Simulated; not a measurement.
# Lattice constants (Å) in related cells

A. CdTe (zinc blende, F-43m)
B. HgTe (zinc blende, F-43m)

Plane-wave PAW calculations with the program, its default PAW set. Each column's cells are at rest at that level. Cells are local rest points, mostly with their start's symmetry. Distinct lengths of the conventional cell; for sheets those of the run's cell.

| system | PBE |
|---|---|
| A | 6.619 |
| B | 6.653 |

With PBE the first length of B exceeds that of A by 0.034 Å.
